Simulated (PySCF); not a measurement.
Delta-SCF ions had no search for a lower state. Excitations are Tamm–Dancoff values on a coarser integration grid. The basis has no diffuse functions, so Rydberg states are missing or too high.

# C$_{4}$H$_{6}$, SMILES `CC#CC` (charge 0, multiplicity 1)

Calculation: TPSSh-D3(BJ)/def2-TZVP // B3LYP-D3(BJ)/def2-TZVP (PySCF).

```yaml
HOMO: -6.46 eV
dipole_moment: 0.00 D
HOMO–LUMO gap: 7.64 eV
LUMO: 1.19 eV
S1 excitation (TDA): 6.86 eV
S1 oscillator strength: 0.000
T1 excitation (TDA): 5.47 eV
S1–T1 gap (TDA): 1.38 eV
vertical ionisation energy (Delta-SCF): 9.34 eV
total_energy: -156.0539 Ha
cost: about 4 core-minutes (a rough figure)
```

Bond lengths (Å): C1–C2 1.456, C1–H5 1.092, C1–H6 1.092, C1–H7 1.092, C2–C3 1.201, C3–C4 1.456, C4–H8 1.092, C4–H9 1.092, C4–H10 1.092. Bond angles (°): C2–C1–H5 111.1, C2–C1–H6 111.1, C2–C1–H7 111.1, H5–C1–H6 107.8, H5–C1–H7 107.8, H6–C1–H7 107.8, C1–C2–C3 180.0, C2–C3–C4 180.0, C3–C4–H8 111.1, C3–C4–H9 111.1, C3–C4–H10 111.1, H8–C4–H9 107.8, H8–C4–H10 107.8, H9–C4–H10 107.8.
